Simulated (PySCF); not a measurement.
Method: PBE-D3(BJ)/def2-TZVP // PBE0-D4/def2-SVP in PySCF. Isolated molecules, 0 K electronic values unless said otherwise. Excitations are Tamm–Dancoff values on a coarser integration grid. The basis has no diffuse functions, so Rydberg states are missing or too high.

Reference species (SMILES): `CO` (neutral, multiplicity 1).

- S1 excitation (TDA): 6.51 eV
- S1–T1 gap (TDA): 0.35 eV
- S1 oscillator strength: 0.001

Changed species: `n1ccccc1` (free base pyridine; the reference has free base CH3OH).

Q: What does the change do to the S1 excitation (TDA), S1–T1 gap (TDA) and S1 oscillator strength?

A: the S1 excitation (TDA) decreases by 2.14 eV, to 4.37 eV; the S1–T1 gap (TDA) goes up by 0.28 eV, to 0.63 eV; the S1 oscillator strength is nearly the same.
